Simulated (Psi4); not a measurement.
**One shape, several levels: doublet [PF3]−**

Aim: a comparison of 3 runs (U-wB97X/6-311+G**, UBHLYP/6-311+G**, UCAM-B3LYP/6-311+G**) of doublet [PF3]−. 

Program for the calculation: Psi4 1.11.

3 further runs of the same task are left out: 3 that didn't finish.

### 1 The molecule

[PF3]−: 4 atoms, total charge -1, spin state doublet. As SMILES of the parent species, `FP(F)F`. The coordinates come from a PBE0-D4/def2-TZVP relaxation. That shape belongs to the parent species and isn't relaxed for this state.

Bond lengths: F1–P2 1.572 Å, P2–F3 1.572 Å, P2–F4 1.572 Å. Angles: F1–P2–F3 97.6°, F1–P2–F4 97.6°, F3–P2–F4 97.6°.

### 2 A single-point energy at U-wB97X/6-311+G(d,p) (run 1)

The input, run.py:

```python
import psi4

psi4.set_memory('1600 MB')
psi4.set_num_threads(1)
psi4.set_output_file('output.dat', False)

geom = psi4.geometry("""
-1 2
F      1.57678748    -1.25326637     1.65256550
P     -0.56219352     0.59450784     0.74133956
F     -2.00670017    -1.31619425    -1.01459396
F      0.99210622     1.97514175    -1.37950007
units bohr
symmetry c1
""")

options = {'basis': '6-311+G**', 'reference': 'uks', 'puream': True, 'e_convergence': 1e-09, 'd_convergence': 1e-08, 'scf_type': 'pk', 'dft_radial_points': 99, 'dft_spherical_points': 590, 'maxiter': 100}
psi4.set_options(options)

e_tot, wfn = psi4.energy("WB97X", molecule=geom, return_wfn=True)
psi4.oeprop(wfn, "WIBERG_LOWDIN_INDICES", "DIPOLE", "MULLIKEN_CHARGES")
print(f'WB97X energy: {e_tot:.10f} Eh')
```

Launch:

```sh
$ python run.py
```

output.dat:

```text
[...]
  Running in c1 symmetry.
[...]
  Nuclear repulsion =  190.762092295132391
[...]
  Multiplicity = 2
[...]
  Nalpha       = 22
  Nbeta        = 21
[...]
    Number of basis functions: 96
[...]
   @UKS iter   1:  -640.79533966585552   -2.14952e-01   7.02157e-03 DIIS/ADIIS
[...]
   @UKS iter  56:  -640.94376289311117   -6.85532e-11   3.66073e-09 DIIS
[...]
   @S^2 Observed:                7.529133055E-01
[...]
  @UKS Final Energy:  -640.94376289311117
   => Energetics <=
    Nuclear Repulsion Energy =            190.7620922951323905
    One-Electron Energy =               -1277.2302928463200260
    Two-Electron Energy =                 486.2308398494045605
    DFT Exchange-Correlation Energy =     -40.7064021913280385
    Empirical Dispersion Energy =           0.0000000000000000
    VV10 Nonlocal Energy =                  0.0000000000000000
    Total Energy =                       -640.9437628931111703
[...]
 Multipole Moments:
 ------------------------------------------------------------------------------------
     Multipole            Electronic (a.u.)      Nuclear  (a.u.)        Total (a.u.)
 ------------------------------------------------------------------------------------
 L = 1.  Multiply by 2.5417464519 to convert [e a0] to [Debye]
 Dipole X            :          0.5880997           -0.1588038            0.4292958
 Dipole Y            :         -0.6641591            0.1679184           -0.4962407
 Dipole Z            :         -1.0597470            0.2094209           -0.8503261
 Magnitude           :                                                    1.0740597
[...]
  Mulliken Charges: (a.u.)
   Center  Symbol    Alpha    Beta     Spin     Total
       1     F     4.56562  4.66141 -0.09579 -0.22703
       2     P     8.36283  7.04397  1.31886 -0.40680
       3     F     4.53605  4.64728 -0.11123 -0.18333
       4     F     4.53550  4.64734 -0.11184 -0.18284
   Total alpha = 22.00000, Total beta = 21.00000, Total charge = -1.00000
  Wiberg Bond Indices using Orthogonal Lowdin Orbitals:
  Total Bond Index:
  Irrep: 1 Size: 4 x 4
[...]
```

Standard output:

```text
WB97X energy: -640.9437628931 Eh
```

Run time: 84 s. Hardware: 1 thread of Intel Xeon Platinum 8259CL at 2.50GHz (Skylake/Cascade Lake), shared host; peak memory 0.94 GiB.

### 3 Energy and gradient at UBHLYP/6-311+G(d,p) (run 2)

The input, f3p.inp:

```
memory 1600 mb

molecule molecule1 {
  -1 2
  F      0.834400    -0.663200     0.874500
  P     -0.297500     0.314600     0.392300
  F     -1.061900    -0.696500    -0.536900
  F      0.525000     1.045200    -0.730000
  symmetry c1
}

set reference uks
set puream true
set e_convergence 1e-09
set d_convergence 1e-08
set scf_type pk
set dft_radial_points 99
set dft_spherical_points 590
set maxiter 100

E, wfn = gradient('bhhlyp/6-311+G**', return_wfn=True)
oeprop(wfn, 'MULLIKEN_CHARGES', 'QUADRUPOLE', 'DIPOLE', title='BHHLYP')
```

Launch:

```sh
$ psi4 -n 1 f3p.inp f3p.out
```

f3p.out:

```text
[...]
  Running in c1 symmetry.
[...]
  Nuclear repulsion =  190.762092500676346
[...]
  Multiplicity = 2
[...]
  Nalpha       = 22
  Nbeta        = 21
[...]
    Number of basis functions: 96
[...]
   @UKS iter   1:  -640.76877254809540   -1.98935e-01   6.75463e-03 DIIS/ADIIS
[...]
   @UKS iter  50:  -640.90998298882153   -5.36602e-11   4.58634e-09 DIIS
[...]
   @S^2 Observed:                7.515277063E-01
[...]
  @UKS Final Energy:  -640.90998298882153
   => Energetics <=
    Nuclear Repulsion Energy =            190.7620925006763457
    One-Electron Energy =               -1276.8931091936829034
    Two-Electron Energy =                 473.5332676420298412
    DFT Exchange-Correlation Energy =     -28.3122339378449013
    Empirical Dispersion Energy =           0.0000000000000000
    VV10 Nonlocal Energy =                  0.0000000000000000
    Total Energy =                       -640.9099829888216391
[...]
  -Total Gradient:
     Atom            X                  Y                   Z
    ------   -----------------  -----------------  -----------------
       1       -0.021803752067     0.019733545164    -0.000347386988
       2        0.033731292665    -0.038566539850    -0.071963688341
       3        0.002586653496     0.018743377962     0.035086648779
       4       -0.014533330563     0.000055418332     0.037228716873
[...]
 Multipole Moments:
 ------------------------------------------------------------------------------------
     Multipole            Electronic (a.u.)      Nuclear  (a.u.)        Total (a.u.)
 ------------------------------------------------------------------------------------
 L = 1.  Multiply by 2.5417464519 to convert [e a0] to [Debye]
 Dipole X            :          0.5577695           -0.1588038            0.3989656
 Dipole Y            :         -0.6200355            0.1679184           -0.4521171
 Dipole Z            :         -1.0162417            0.2094209           -0.8068208
 Magnitude           :                                                    1.0072454
 L = 2.  Multiply by 1.3450342976 to convert [e a0^2] to [Debye ang]
 Quadrupole XX       :       -106.4020549           71.9470256          -34.4550293
 Quadrupole XY       :        -24.5233449           18.8941626           -5.6291824
[...]
```

It took 71 s on 1 thread of Intel Xeon Platinum 8259CL at 2.50GHz (Skylake/Cascade Lake), shared host; peak memory 0.86 GiB.

### 4 A single-point energy at UCAM-B3LYP/6-311+G(d,p) (run 3)

The input, run.py:

```python
import psi4

psi4.set_memory(1600000000)
psi4.set_num_threads(1)
psi4.core.set_output_file('f3p.out', False)

mol = psi4.geometry("""
-1 2
F
P 1 1.571562
F 2 1.571637 1 97.55244
F 2 1.571572 1 97.55123 3 -98.70229
symmetry c1
""")

psi4.set_options({
    'basis': '6-311+G**',
    'reference': 'uks',
    'puream': True,
    'e_convergence': 1e-09,
    'd_convergence': 1e-08,
    'scf_type': 'pk',
    'dft_radial_points': 99,
    'dft_spherical_points': 590,
    'maxiter': 100,
})

e_tot, wfn = psi4.energy("cam-b3lyp", molecule=mol, return_wfn=True)
psi4.oeprop(wfn, "LOWDIN_CHARGES", "DIPOLE", "MAYER_INDICES")
print(f'cam-b3lyp energy: {e_tot:.10f} Eh')
```

Launch:

```sh
$ python run.py
```

f3p.out:

```text
[...]
  Running in c1 symmetry.
[...]
  Nuclear repulsion =  190.762116537227286
[...]
  Multiplicity = 2
[...]
  Nalpha       = 22
  Nbeta        = 21
[...]
    Number of basis functions: 96
[...]
   @UKS iter   1:  -640.81086967317344   -1.45894e-01   7.42590e-03 ADIIS/DIIS
[...]
   @UKS iter  43:  -640.97558684762271   -2.54431e-10   4.40832e-09 DIIS
[...]
   @S^2 Observed:                7.515316871E-01
[...]
    Orbital Energies [Eh]
    ---------------------
    Alpha Occupied:
       1A    -77.082789     2A    -24.605834     3A    -24.602363
       4A    -24.602348     5A     -6.569431     6A     -4.733122
       7A     -4.731835     8A     -4.725213     9A     -1.189601
      10A     -1.135484    11A     -1.133144    12A     -0.575373
      13A     -0.460940    14A     -0.460688    15A     -0.429170
      16A     -0.388268    17A     -0.387845    18A     -0.346681
      19A     -0.345158    20A     -0.332350    21A     -0.200940
      22A      0.067455
    Alpha Virtual:
      23A      0.165683    24A      0.168899    25A      0.181425
[...]
  @UKS Final Energy:  -640.97558684762271
   => Energetics <=
    Nuclear Repulsion Energy =            190.7621165372272856
    One-Electron Energy =               -1276.9877966125636704
    Two-Electron Energy =                 486.6107166251715057
    DFT Exchange-Correlation Energy =     -41.3606233974579141
    Empirical Dispersion Energy =           0.0000000000000000
    VV10 Nonlocal Energy =                  0.0000000000000000
    Total Energy =                       -640.9755868476227079
[...]
 Multipole Moments:
 ------------------------------------------------------------------------------------
     Multipole            Electronic (a.u.)      Nuclear  (a.u.)        Total (a.u.)
 ------------------------------------------------------------------------------------
 L = 1.  Multiply by 2.5417464519 to convert [e a0] to [Debye]
 Dipole X            :         -0.9274249            0.2055119           -0.7219130
 Dipole Y            :         -0.7960126            0.1764572           -0.6195554
 Dipole Z            :         -0.4869022            0.1545964           -0.3323058
 Magnitude           :                                                    1.0076876
[...]
```

On the terminal:

```text
cam-b3lyp energy: -640.9755868476 Eh
```

It took 79 s on 1 thread of Intel Xeon Platinum 8259CL at 2.50GHz (Skylake/Cascade Lake), shared host; peak memory 0.94 GiB.

### 5 Overview of the runs

| run | level | task | energy (Eh) | HOMO energy (eV) | LUMO energy (eV) | ⟨S²⟩ | wall time |
| --- | --- | --- | --- | --- | --- | --- | --- |
| 1 | U-wB97X/6-311+G** | energy | -640.943763 | 1.39 | 5.29 | 0.753 | 84 s |
| 2 | UBHLYP/6-311+G** | gradient | -640.909983 | 2.16 | 4.30 | 0.752 | 71 s |
| 3 | UCAM-B3LYP/6-311+G** | energy | -640.975587 | 1.84 | 4.48 | 0.752 | 79 s |

### 6 Summary of results

```
                                 quantity          value
                      run 3: total energy  -640.97559 Eh
run 3: HOMO energy (highest over α and β)        1.84 eV
 run 3: LUMO energy (lowest over α and β)        4.48 eV
                              run 3: ⟨S²⟩          0.752
```

Totals of different functionals can't be ranked against each other. In runs 1, 2, 3 the HOMO lies above zero, so the outermost electron may be held by the basis alone. All runs together took 3.9 min, the longest 84 s.
